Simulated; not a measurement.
CH₄NO, SMILES CN[O]: a ladder of basis sets, run with an electronic-structure code through its Python package.

`run_basis.py`
```python
"""How the energy of CH4NO converges with the basis."""

import dft as az

GEOMETRY = """
C    -0.59070    0.00250    0.04870
N     0.77820    0.36080   -0.30200
O     1.39620   -0.76360   -0.73770
H    -1.11920    0.89750    0.43960
H    -1.13000   -0.35840   -0.85310
H    -0.60030   -0.79080    0.82850
H     1.26580    0.65210    0.57600
"""

geometry = az.Crystal.molecule()
for line in GEOMETRY.strip().splitlines():
    symbol, *xyz = line.split()
    geometry = geometry.atom(symbol, [float(v) for v in xyz])

calc = geometry.calculation()
calc = calc.correlation("mp2")
calc = calc.spin("collinear", total=1)

energies = {}
for basis in ["cc-pVDZ", "cc-pVTZ"]:
    r = calc.basis(gaussian=basis).run(threads=1).report
    size = r["n_frozen"] + r["n_occupied"][0] + r["n_virtual"][0]
    energies[basis] = (r["reference_energy_ev"] / 27.211386246, r["free_energy_ev"] / 27.211386246)
    print(f"{basis:14s} {size:4d} orbitals  reference {energies[basis][0]:14.6f} Ha  total {energies[basis][1]:14.6f} Ha")

# correlation energy at the basis limit from E(X) = E + A / X^3
small, large = (energies[b][1] - energies[b][0] for b in ("cc-pVDZ", "cc-pVTZ"))
limit = (3 ** 3 * large - 2 ** 3 * small) / (3 ** 3 - 2 ** 3)
print(f"correlation energy: {small:.6f} and {large:.6f} Ha, extrapolated {limit:.6f} Ha")
print(f"share caught by the larger set: {100 * large / limit:.1f} %")
```

How far does the total energy move along this ladder of basis sets?

Against cc-pVDZ: cc-pVTZ -172.3 mHa. The last step alone is -172.28 mHa. From the first set to the last the time grows from 0.7 to 3.9 s.

What the script printed:

```console
$ python run_basis.py
cc-pVDZ          62 orbitals  reference    -169.429304 Ha  total    -169.897131 Ha
cc-pVTZ         146 orbitals  reference    -169.479650 Ha  total    -170.069411 Ha
correlation energy: -0.467828 and -0.589761 Ha, extrapolated -0.641101 Ha
share caught by the larger set: 92.0 %
```

Reading the output:
- The drop along the ladder measures the basis error, and is no property of the molecule.
- The geometry is a force-field or estimated start, not a minimum of this method, and the last set is no limit. Much of the fall in a total is atomic energy, which cancels in bond and reaction energies.
- The run takes the species as open-shell (spin multiplicity 2), which needn't be its ground state.
- Inner cores stay frozen, so this is valence correlation.
- An extrapolation from small basis sets is rough.
- Run time: 4.9 s on 1 thread of Arm Neoverse V2, with other jobs on the host, peak memory 0.31 GiB.
